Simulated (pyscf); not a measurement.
Single points on ωB97X-D3(BJ)/def2-SVP structures (PySCF, gas phase).

Question: Estimate the classical barrier height and the reaction energy of F–GeH: (SMILES [F][GeH]) [singlet] + H₂ (SMILES [H][H]) -> GeH₂ (SMILES [GeH2]) [singlet] + HF (SMILES F) at r²SCAN/def2-TZVP. The step runs on the singlet surface, breaks F–Ge, H–H and forms Ge–H, F–H; take the separated reactants as zero.

Answer: ΔE‡ = 90.3 kJ/mol, ΔE = +104.4 kJ/mol. ωB97M-D3(BJ)/def2-TZVP gives 106.5 kJ/mol and +94.5 kJ/mol. Zero-point energy shifts the barrier by +12.5 kJ/mol. It is a four-centre exchange, with an imaginary mode of 1159i cm⁻¹. On the product side the descent ends in a complex, 33.2 kJ/mol under the separated species and 43.0 kJ/mol under the saddle at ωB97X-D3(BJ)/def2-TZVP. At r²SCAN the saddle lies under the separated products, which points to a path from their complex (located at ωB97X-D3(BJ) alone), and parting the products costs more than the saddle. At the saddle there is also a short Ge–H contact that neither side keeps. The same reactants can also swap hydrogen atoms over a lower saddle, which only gives F–GeH: [singlet] + H₂ back (barrier +63.3 kJ/mol at ωB97M-D3(BJ)/def2-TZVP, against +106.5 kJ/mol here). This is the saddle that the search found; another between the same sides may lie lower. Elements up to Kr have no core potential and no relativistic terms here.
